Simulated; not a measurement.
# BClH₆Si: a barrier at many levels of theory

How high is the barrier of this step (B1–H5 formed, B1–Cl6 tightened, Si2–H5 formed, H5–Cl6 broken), and how far do cheaper methods land from CCSD(T)?

The runs use an electronic-structure code, Gaussian basis; single points in def2-TZVPP on PBE0-D4/def2-TZVP structures.

Levels: SPW92, PBE-D4, BLYP-D4, r2SCAN-D4, B97M-V, PBE0-D4, B3LYP-D4, r2SCAN0-D4, BHLYP-D4, CAM-B3LYP-D4, wB97X-V, wB97M-V, B2PLYP, PBE-QIDH, RPA on PBE, Hartree-Fock, MP2, CCSD, CCSD(T). The reference is CCSD(T) at the basis limit, from triple and quadruple zeta. Zero-point energies come from PBE0-D4 vibrations.

Correlated methods freeze the cores. B3LYP uses VWN-RPA correlation. B2PLYP carries no dispersion term here.

80 further runs of the same task are left out: 80 set aside as unsound or not needed.

## (1) Start, saddle and end, as given

Charge 0, multiplicity 1. The folders r, ts and p hold the start, the saddle and the end; their coordinates stand in the first inputs.

```csv
pair,r (Å),ts (Å),p (Å)
B1–H5,2.700,1.634,1.327
B1–Cl6,2.186,2.278,1.807
Si2–H5,3.036,2.159,1.614
H5–Cl6,1.287,1.369,2.527
```

## (2) SPW92/def2-TZVPP

r/in.yaml reads:

```yaml
crystal:
  periodic: [false, false, false]
  atoms:
    - {symbol: B, position_ang: [-0.993671, -0.371440, 0.195201]}
    - {symbol: Si, position_ang: [0.993772, -0.573064, -0.042294]}
    - {symbol: H, position_ang: [-1.691064, -0.551869, -0.761916]}
    - {symbol: H, position_ang: [-1.479509, -0.600406, 1.266848]}
    - {symbol: H, position_ang: [-0.298169, 2.124154, -0.566854]}
    - {symbol: Cl, position_ang: [-1.170657, 1.803628, 0.323686]}
    - {symbol: H, position_ang: [1.365296, -1.944528, -0.494066]}
    - {symbol: H, position_ang: [1.479096, 0.378544, -1.098143]}
    - {symbol: H, position_ang: [1.794907, -0.265019, 1.177541]}
basis:
  gaussian: {orbitals: def2-TZVPP}
hamiltonian: {xc: lda}
```

ts/in.yaml reads:

```yaml
crystal:
  periodic: [false, false, false]
  atoms:
    - {symbol: B, position_ang: [-0.985593, -0.206753, 0.098847]}
    - {symbol: Si, position_ang: [1.047695, -0.418118, -0.136945]}
    - {symbol: H, position_ang: [-1.603901, -0.440293, -0.892471]}
    - {symbol: H, position_ang: [-1.373348, -0.529679, 1.178216]}
    - {symbol: H, position_ang: [-0.281199, 1.267751, 0.094110]}
    - {symbol: Cl, position_ang: [-1.410433, 2.026991, 0.244591]}
    - {symbol: H, position_ang: [1.122825, -1.906190, -0.170739]}
    - {symbol: H, position_ang: [1.603291, 0.124464, -1.405719]}
    - {symbol: H, position_ang: [1.880666, 0.081828, 0.990110]}
basis:
  gaussian: {orbitals: def2-TZVPP}
hamiltonian: {xc: lda}
```

p/in.yaml reads:

```yaml
crystal:
  periodic: [false, false, false]
  atoms:
    - {symbol: B, position_ang: [-1.109244, 0.205860, 0.219846]}
    - {symbol: Si, position_ang: [1.028719, -0.290766, -0.194645]}
    - {symbol: H, position_ang: [-0.970478, -0.536798, -0.735075]}
    - {symbol: H, position_ang: [-1.764014, -0.310106, 1.077733]}
    - {symbol: H, position_ang: [0.005160, 0.227966, 0.940314]}
    - {symbol: Cl, position_ang: [-1.467599, 1.922012, -0.219534]}
    - {symbol: H, position_ang: [1.011886, -1.767066, -0.211327]}
    - {symbol: H, position_ang: [1.093501, 0.367166, -1.511628]}
    - {symbol: H, position_ang: [2.172069, 0.181731, 0.634316]}
basis:
  gaussian: {orbitals: def2-TZVPP}
hamiltonian: {xc: lda}
```

Each run has its own folder and the same command.

Launch:

```console
dft run in.yaml --threads 2 --pin off --events-out ev --progress --plain --max-ram 4352MiB
```

Further steps of the session: PBE-D4/def2-TZVPP; BLYP-D4/def2-TZVPP; r2SCAN-D4/def2-TZVPP; B97M-V/def2-TZVPP; PBE0-D4/def2-TZVPP; B3LYP-D4/def2-TZVPP; r2SCAN0-D4/def2-TZVPP; BHLYP-D4/def2-TZVPP; CAM-B3LYP-D4/def2-TZVPP; wB97X-V/def2-TZVPP; wB97M-V/def2-TZVPP; B2PLYP/def2-TZVPP; PBE-QIDH/def2-TZVPP; RPA on PBE/def2-TZVPP; CCSD(T)/def2-TZVPP; MP2/def2-QZVPP; Vibrations of the start structure; Vibrations of the end structure.

Before running it: what results should come out? Wanted: barrier, CCSD(T)/CBS; reverse barrier, CCSD(T)/CBS; step energy, CCSD(T)/CBS; barrier with zero-point energy; step energy with zero-point energy; imaginary mode at the saddle; largest T1 diagnostic.

The runs gave:

```
                          quantity           value
              barrier, CCSD(T)/CBS   10.1 kcal/mol
      reverse barrier, CCSD(T)/CBS   33.5 kcal/mol
          step energy, CCSD(T)/CBS  -23.4 kcal/mol
    barrier with zero-point energy    8.7 kcal/mol
step energy with zero-point energy  -21.2 kcal/mol
      imaginary mode at the saddle       347i cm⁻¹
             largest T1 diagnostic           0.013
```

What this shows: The functionals run from CAM-B3LYP-D4, off by -0.1 kcal/mol, to SPW92, off by -5.7 kcal/mol, against CCSD(T)/CBS. By rung, the mean size of the error is: LDA 5.7, GGA 4.0, meta-GGA 2.5, hybrid 1.8, range-separated hybrid 0.2, double hybrid 0.8 kcal/mol. PBE-D4 gives a barrier 4.7 kcal/mol too low, outside chemical accuracy (1 kcal/mol). Every functional without exact exchange puts the barrier too low, the usual mark of self-interaction error, which favours the spread-out density of a saddle. The barrier rises with the share of exact exchange, from BLYP-D4 through B3LYP-D4 to BHLYP-D4 (-3.2, -1.5, +1.3 kcal/mol). Hartree-Fock, with no correlation, is off by +5.5 kcal/mol. Zero-point motion lowers the barrier by 1.4 kcal/mol.

Run times: 136 of the runs behind this (inputs of 2 to 9 atoms) needed 0.15 to 81 s of wall time each (median 1.9 s), on 2 threads of Arm Neoverse V2. Of these: PBE-D4/def2-TZVPP (7 runs, 2 to 9 atoms), 0.2 to 1.9 s each; B3LYP-D4/def2-TZVPP (7 runs, 2 to 9 atoms), 0.2 to 2.5 s each; r2SCAN-D4/def2-TZVPP (7 runs, 2 to 9 atoms), 0.5 to 4.3 s each; B97M-V/def2-TZVPP (7 runs, 2 to 9 atoms), 0.65 to 10 s each; CCSD(T)/def2-QZVPP (2 runs, 2 to 5 atoms), 0.85 to 11 s each; PBE0-D4/def2-TZVP (2 runs, 9 atoms), 40 to 53 s each. The times give a sense of scale, and aren't a controlled comparison. The hosts were shared with other jobs. The program was a development build.
